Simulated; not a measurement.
Results of PBEsol (plane waves, PAW) for rhombohedral A7 Sb.

Numerical settings: plane-wave cutoff 520 eV, 18×18×18 k mesh, Fermi–Dirac smearing of 0.084 eV (set automatically), scalar-relativistic PAW data made under PBE.

Computed at the level's own relaxed cell.

Elastic tensor (GPa, Voigt notation, ions relaxed):

```
   95.3    28.0    27.6   -22.4     0.0     0.0
   28.0    95.3    27.6    22.4     0.0     0.0
   27.6    27.6    50.4     0.0     0.0     0.0
  -22.4    22.4     0.0    39.1     0.0     0.0
    0.0     0.0     0.0     0.0    39.1   -22.4
    0.0     0.0     0.0     0.0   -22.4    33.7
```

Task: Work out the Voigt, Reuss and Hill averages of the bulk and shear moduli, Young's modulus and Poisson's ratio from the printed constants.

Result: K_V = [C11 + C22 + C33 + 2(C12 + C13 + C23)]/9 = [241.0 + 2 × 83.2]/9 = 45.3 GPa. G_V = [241.0 − 83.2 + 3 × 111.9]/15 = 32.9 GPa. From the compliances S = C⁻¹, K_R = 41.3 and G_R = 21.1 GPa. Hill means: K = 43.3, G = 27.0 GPa. E = 9KG/(3K + G) = 67 GPa, ν = (3K − 2G)/(6K + 2G) = 0.24, K/G = 1.60.

Note: the cell comes from a level without a dispersion term, which matters for the spacing of layers, chains or molecules.

The program is a code for electronic structure.
